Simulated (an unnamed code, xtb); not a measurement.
## Ligand exchange: C3H6 + BH2(NH2) → C3H7N + BH3

Gas-phase species: C3H6 (propene) `C=CC`, singlet; BH2(NH2), singlet; C3H7N (allylamine) `C=CCN`, singlet; BH3 (borane) `B`, singlet. The partners trade H for NH2: C–H and B–NH2 bonds give way to C–NH2 and B–H.

Shapes, held fixed at every level: PBE0-D4/def2-TZVP. Flexible molecules stand in one conformer, not always the lowest. Programs: unnamed code, xtb 6.7.1. The zero-point and thermal change to 298 K, harmonic and unscaled (PBE0-D4/def2-TZVP), is -8.1 kJ/mol.

Problem. Estimate ΔH(298 K) of this reaction.

Solution. The highest level, CCSD(T)/CBS estimate, gives ΔH(298 K) = +226.3 kJ/mol; the levels span +150.3 to +249.6. GFN2-xTB strays far from the other rows. The column of differences is taken from that level and isn't an error. No measured value is set beside it here. The CBS estimate extrapolates MP2 from def2-TZVPP and def2-QZVPP and adds CCSD(T) − MP2 in the triple-zeta set, cores frozen. CCSD(T)/CBS estimate lies outside the range of the other correlated levels here, so it shouldn't be taken on trust. Core time is wall time times threads, on shared x86 and Arm servers, and rough.

```json
{"level": "GFN2-xTB", "kind": "semi-empirical", "ΔH(298 K) (kJ/mol)": "+150.3", "less CCSD(T)/CBS estimate": "-76.0", "core time (sum over the molecules)": "–"}
{"level": "HF/def2-SVP", "kind": "Hartree–Fock", "ΔH(298 K) (kJ/mol)": "+220.5", "less CCSD(T)/CBS estimate": "-5.8", "core time (sum over the molecules)": "–"}
{"level": "SPW92/def2-TZVPP", "kind": "LDA", "ΔH(298 K) (kJ/mol)": "+249.6", "less CCSD(T)/CBS estimate": "+23.3", "core time (sum over the molecules)": "4.7 s"}
{"level": "PBE-D4/def2-TZVPP", "kind": "GGA", "ΔH(298 K) (kJ/mol)": "+236.7", "less CCSD(T)/CBS estimate": "+10.4", "core time (sum over the molecules)": "8.8 s"}
{"level": "PBE0-D4/def2-TZVPP", "kind": "global hybrid", "ΔH(298 K) (kJ/mol)": "+232.8", "less CCSD(T)/CBS estimate": "+6.5", "core time (sum over the molecules)": "8.4 s"}
{"level": "r2SCAN0-D4/def2-TZVPP", "kind": "global hybrid", "ΔH(298 K) (kJ/mol)": "+234.6", "less CCSD(T)/CBS estimate": "+8.3", "core time (sum over the molecules)": "13 s"}
{"level": "wB97M-V/def2-TZVPP", "kind": "range-separated hybrid", "ΔH(298 K) (kJ/mol)": "+230.8", "less CCSD(T)/CBS estimate": "+4.5", "core time (sum over the molecules)": "28 s"}
{"level": "B2PLYP/def2-TZVPP", "kind": "double hybrid", "ΔH(298 K) (kJ/mol)": "+232.6", "less CCSD(T)/CBS estimate": "+6.3", "core time (sum over the molecules)": "14 s"}
{"level": "CCSD(T)/CBS estimate", "kind": "coupled cluster or CI", "ΔH(298 K) (kJ/mol)": "+226.3", "less CCSD(T)/CBS estimate": "0.0", "core time (sum over the molecules)": "–"}
```

Timing: runs on various AMD EPYC and Arm Neoverse processors (where recorded). For example: PBE-D4/def2-TZVPP single point in the unnamed code (4 runs, 4 to 11 atoms), 0.65 to 2 s each on 2 threads; r2SCAN0-D4/def2-TZVPP single point in the unnamed code (4 runs, 4 to 11 atoms), 0.7 to 3.2 s each on 2 threads; wB97M-V/def2-TZVPP single point in the unnamed code (4 runs, 4 to 11 atoms), 1.5 to 7 s each on 2 threads; CCSD(T)/def2-QZVPP single point in the unnamed code (2 runs, 4 to 6 atoms), 4.6 to 18 s each on 2 threads; PBE0-D4/def2-TZVP vibrational analysis in the unnamed code (4 runs, 4 to 11 atoms), 3.5 to 86 s each on 2 threads. The times give a sense of scale, and aren't a controlled comparison. Some hosts were shared with other jobs. The unnamed code was a development build.
